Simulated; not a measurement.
Spin states of [SiH2]+, started from a rough parent molecule geometry. Each multiplicity (2, 4) was relaxed separately, from its own PBE0/def2-TZVP geometry; that of the doublet:

```xyz
3

Si     0.0029     0.0022     0.4990
H     -0.0123    -1.2905    -0.2438
H      0.0094     1.2883    -0.2552
```

Charge 1. Energies are electronic, without zero-point terms. Only these multiplicities were tried. The multiplicity alone is fixed; the spatial state is the one that the search reached.

Task: What spin state does frozen-core CCSD(T)/def2-TZVP (unrestricted) prefer here?

Result: Doublet < quartet. The doublet lies lowest; the quartet follows 83.0 kcal/mol above it.

```
state    ΔE (kcal/mol)  <S²> of the reference  point group                                                          bonding  Hessian
-------  -------------  ---------------------  -----------  ---------------------------------------------------------------  -------
doublet            0.0                   0.76          C2v                                           same bonds, bent, 120°  minimum
quartet           83.0                   3.77          C2v  same bonds, bent, 73°, with the ligands H···H only 1.93 Å apart  minimum
```

- doublet: distances Si1–H2 1.484 Å, Si1–H3 1.484 Å; angles at Si1 120°.
- quartet: distances Si1–H2 1.625 Å, Si1–H3 1.625 Å; angles at Si1 73°.
